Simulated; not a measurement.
Band gap (eV) of solids drawn from the class of oxides, at two levels: PBE (plane waves, PAW), and HSE06 (plane waves, PAW).

PBE values are at the measured cell, HSE06 values at the measured cell.

| solid | PBE | HSE06 | shift (eV) |
|---|---|---|---|
| rock-salt BaO | 2.04 | 3.31 | +1.27 |
| rock-salt SrO | 3.32 | 4.79 | +1.47 |
| rock-salt CaO | 3.66 | 5.31 | +1.65 |
| α-quartz (SiO2) | 6.01 | 7.85 | +1.84 |
| SiO2 (P4₁2₁2, No. 92) | 5.77 | 7.56 | +1.79 |
| rock-salt MgO | 4.78 | 6.52 | +1.74 |
| cubic perovskite BaHfO3 | 3.67 | 5.19 | +1.52 |
| cuprite Ag2O | 0.01 | 1.15 | +1.14 |
| HfSiO4 (I4₁/amd, No. 141, 12 atoms in the cell; start COD 9000852) | 5.45 | 7.27 | +1.82 |
| antiferromagnetic (type II) rock-salt NiO | 0.94 | 4.54 | +3.60 |

The shifts run from +1.14 eV to +3.60 eV, with a median of +1.69 eV.

Over all 10 rows HSE06 is the larger in 10.

Database compounds that came out metallic weren't drawn.

The program's runs of these crystals have no spin polarisation, but for antiferromagnetic (type II) rock-salt NiO.

Density-functional runs with spin start from opposed moments for antiferromagnetic (type II) rock-salt NiO.

Levels without +SOC have no spin–orbit coupling; where heavier elements are present it shifts gaps, mostly down, and can invert bands. Density-functional gaps are differences of (generalised) Kohn–Sham levels. The program's density-functional and Hartree–Fock values are scalar-relativistic unless marked +SOC, with PAW data made under PBE.
